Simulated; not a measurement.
A made-up structure of CCl2F (charge -1), closed shell:

```
4
angstrom
F -1.0864 -1.2734 0.3215
C 0.4383 -0.2521 -0.3246
Cl 1.0449 0.0993 0.8477
Cl -0.3968 1.4262 -0.8447
```

It is relaxed with PBE-D4/def2-SVPD and then PBE0-D4/def2-TZVPD. Atoms count as bonded within 1.22 times the sum of their covalent radii (H–H: 0.88 Å). The end point is not checked to be a true minimum.

Question: Does its bonding change? (Judge from chemistry; the calculation decides.)

Answer: Computed: Yes. Formed: F1–C2; broken: none.

Where it ends: The first stage lowers the energy by 4.44 eV in 8 steps. It ends as CCl₂F ([F][C]([Cl])[Cl]), total charge -1:
| atom | x (Å) | y (Å) | z (Å) |
| --- | --- | --- | --- |
| F1 | -0.8989 | -0.9954 | 0.1478 |
| C2 | 0.1868 | -0.3894 | -0.4178 |
| Cl3 | 1.2550 | 0.0317 | 1.1527 |
| Cl4 | -0.5428 | 1.3531 | -0.8827 |

Labels in which every atom is bracketed show which atoms are joined, not bond orders.

For scale, one of the runs: PBE0-D4/def2-TZVPD relaxation, 169 basis functions, launched by `dft run in.yaml --threads 2 --pin off --events-out ev --progress --plain --max-ram 4352MiB`. Hardware: 2 CPU threads of an AMD EPYC 7B13, shared host. Wall time about 20 s.
